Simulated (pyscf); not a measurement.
Thermochemistry of product channels of Cl–In [singlet] + HO–SiH₃ on the singlet surface, in eV, from ωB97M-D3(BJ)/def2-TZVP energies (ideal gas, 1 atm, RRHO with modes under 100 cm⁻¹ raised to 100, one conformer, R ln 2 for chiral ones without a mode under 150 cm⁻¹). Single points on ωB97X-D3(BJ)/def2-SVP structures (PySCF, gas phase).

| products | ΔE | ΔH(298 K) | ΔG(298 K) | ΔG(1200 K) |
|---|---|---|---|---|
| H₃Si–O–InH–Cl | +0.38 | +0.30 | +0.73 | +1.93 |
| H₃Si–O–In [singlet] + HCl | +0.71 | +0.63 | +0.67 | +0.76 |

H₃Si–O–In has a linear Si–O–In angle here, and its two bending modes come out slightly imaginary (12i cm⁻¹). They are counted as 100 cm⁻¹, so the ΔG of its channel is rough. These are energies of the channels, which say nothing of barriers. Elements past Kr carry the def2 core potentials, without spin-orbit coupling.
